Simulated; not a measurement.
Results of revPBE (PAW) for rutile PbO2.

Run with plane-wave cutoff 520 eV, 12×12×16 k mesh (along the axes of the cell as run), Fermi–Dirac smearing 0.05 eV, scalar-relativistic PAW data made under PBE.

Shape and atoms are relaxed at each volume.

Pressure at four volumes; x = ln(V/15.177 Å³). One pressure is withheld.

| V (Å³/atom) | x | P (GPa) |
|---|---|---|
| 14.570 | -0.0408 | ? |
| 14.874 | -0.0202 | 2.03 |
| 15.177 | 0.0000 | 0.00 |
| 15.784 | 0.0392 | -3.25 |

### Question
Pass a parabola P(x) through the three rows shown, estimate the bulk modulus and its pressure derivative near zero pressure, and predict the withheld pressure.

### Answer
Slopes between the rows: (0.00 − (2.03))/(0.0000 − (-0.0202)) = -100.50 and (-3.25 − (0.00))/(0.0392 − (0.0000)) = -82.91 GPa. Their difference over the span 0.0594 is c = 17.59/0.0594 = 296.1 GPa, so P(x) = 2.03 + (-100.50)(x − (-0.0202)) + 296.1 (x − (-0.0202))(x − (0.0000)). At the middle row B = −dP/dx = −[-100.50 + 296.1 × 0.0202] = 94.5 GPa, and B′ = dB/dP = 2c/B = 6.3. At x = -0.0408 the parabola gives 4.35 GPa; the run gives 4.40 GPa. The Birch–Murnaghan fit to the energies at all volumes has B0 = 94.6 GPa and B′ = 6.6.

Note: the bulk modulus comes from volumes at which shape and atoms were relaxed.

Spin–orbit coupling is not included; it can shift volumes and moduli of such heavy elements.
